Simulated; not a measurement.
## Energy of zinc-blende AlN (metastable phase) less that of wurtzite AlN, by level of theory

No measured value is used here.

| level (code) | value (meV/atom) |
|---|---|
| LDA | 23 |
| PBE | 21 |
| PBEsol | 22 |
| PBE-D4 | 22 |
| rVV10 | 20 |
| r²SCAN+rVV10 | 24 |
| HSE06 | 26 |
| PBE0 | 26 |

Values are at the level's own equilibrium cell; PBE0 at the r²SCAN cell. The program's density-functional and Hartree–Fock values are scalar-relativistic unless marked +SOC, with PAW data made under PBE.

The program is a first-principles code.
